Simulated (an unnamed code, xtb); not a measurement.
Species: C$_{2}$H, charge 0, multiplicity 2. It need not be the lowest isomer of its formula. SMILES: [C]#C

Atoms: C1, C2, H3. Bonds: C1-C2, C1-H3.

Optimised bond lengths (Å) and angles (degrees) at several levels: GFN-FF with xtb; GFN1-xTB with xtb; GFN2-xTB with xtb; r2SCAN/def2-TZVP with the unnamed code; B3LYP-D3(BJ)/def2-TZVP with the unnamed code; PBE0/def2-TZVP with the unnamed code; MP2/def2-TZVP with the unnamed code. The DFT and MP2 runs are spin-unrestricted. The Hartree–Fock reference under MP2 is strongly spin-contaminated (⟨S²⟩ = 1.02, well above the value for a pure doublet), so the short MP2 C1-C2 bond should be read with caution.

| coordinate | GFN-FF | GFN1-xTB | GFN2-xTB | r2SCAN/def2-TZVP | B3LYP-D3(BJ)/def2-TZVP | PBE0/def2-TZVP | MP2/def2-TZVP |
|---|---|---|---|---|---|---|---|
| C1-C2 | 1.184 | 1.195 | 1.192 | (withheld) | 1.200 | 1.200 | 1.174 |
| C1-H3 | 1.067 | 1.063 | 1.059 | (withheld) | 1.064 | 1.066 | 1.063 |
| C2-C1-H3 | 180.0 | 180.0 | 180.0 | 180.0 | 180.0 | 180.0 | 180.0 |

Problem. What belongs in the gaps?

Solution. 
- C1-C2, r2SCAN/def2-TZVP: 1.203
- C1-H3, r2SCAN/def2-TZVP: 1.065
